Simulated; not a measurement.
The input, for the program:

```yaml
crystal:
  periodic: [false, false, false]
  atoms:
    - {symbol: Cl, position_ang: [-1.419347, 0.022748, 0.000000]}
    - {symbol: H, position_ang: [-0.080347, 0.022748, 0.000000]}
    - {symbol: Si, position_ang: [1.718653, 0.022748, 0.000000]}
    - {symbol: H, position_ang: [2.115087, -1.456765, 0.000000]}
basis:
  gaussian: {orbitals: cc-pVDZ}
magnetization: {spin_polarized: true, initial_magnetization: 1}
hamiltonian: {xc: {name: PBE}}
output: {orbitals: {seedname: orbitals}}
```

```sh
$ dft run in.yaml --threads 1 --pin off --events-out ev --progress --plain --max-ram 2393MiB
```

The program prints:

```
470 factors; integrals over basis functions are off by at most 1.5e-3 eV
mean field evaluation 1: about -20419.6644 eV, gradient 1.1e1 eV
mean field evaluation 2: about -20414.7823 eV, gradient 2.6e1 eV
mean field evaluation 4: about -20420.5415 eV, gradient 2.0e0 eV
mean field evaluation 8: about -20420.5689 eV, gradient 5.6e-2 eV
mean field evaluation 16: about -20420.5690 eV, gradient 4.1e-5 eV
mean field evaluation 32: about -20420.4051 eV, gradient 2.7e-1 eV
mean field evaluation 64: about -20416.9029 eV, gradient 1.7e0 eV
mean field -20420.56896138 eV, -750.4420677721 hartree, gradient 5.2e-6 eV, S^2 0.753850; 8 other end points of the search recorded, 0 dependent functions left out
reference -20420.56899003 eV, -750.4420688249 hartree; 17, 16 occupied and 29, 30 virtual orbitals, 470 factors
Total energy: -20420.56899003 eV, -750.4420688249 hartree
```

Ran on 1 thread of Arm Neoverse V1, shared host: 4.8 s wall, 0.17 GiB peak host memory.
